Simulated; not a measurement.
Someone meant to run PBE0/cc-pVTZ on ClNa, charge -1, doublet, at the geometry of the source list (a state made from the parent by changing its charge; the spin is typed, not shown lowest) (a gas-phase anion, which may not be bound at this level).

Input for the program:
Input:
```yaml
crystal:
  periodic: [false, false, false]
  atoms:
    - {symbol: Na, position_ang: [-0.68920000, -0.60870000, -0.64730000]}
    - {symbol: Cl, position_ang: [0.68920000, 0.60870000, 0.64730000]}
basis:
  gaussian:
    orbital: cc-pVTZ
hamiltonian:
  xc: pbe0
total_charge: -1
magnetization: {spin_polarized: true, initial_magnetization: 1}
```

The log (banner, timings and long lists left out):

```
Error: YAML parse error: error: line 8 column 5: unknown field `orbital`, expected one of orbitals, fitting, final_grid, nuclear_model, ghost_atoms, point_charges, symmetry_tolerance_ang, pivot_positions_ang, initial_orbitals, maximum_overlap, occupation
  --> <input>:8:5
   |
 6 | basis:
 7 |   gaussian:
 8 |     orbital: cc-pVTZ
   |     ^ unknown field `orbital`, expected one of orbitals, fitting, final_grid, nuclear_model, ghost_atoms, point_charges, symmetry_tolerance_ang, pivot_positions_ang, initial_orbitals, maximum_overlap, occupation
 9 | hamiltonian:
10 |   xc: pbe0
   |
```

Task: Diagnose this run.

Result: A key is misspelt. The program stops before any SCF cycle: `Error: YAML parse error: error: line 8 column 5: unknown field 'orbital', expected one of orbitals, fitting, final_grid, nuclear_model, ghost_atoms, point_charges, symmetry_tolerance_ang, pivot_positions_ang, initial_orbitals, maximum_overlap, occupation`. Mend: orbitals.
Input:
```diff
   gaussian:
-    orbital: cc-pVTZ
+    orbitals: cc-pVTZ
 hamiltonian:
```
The mended run converges to -622.35483 Eh.
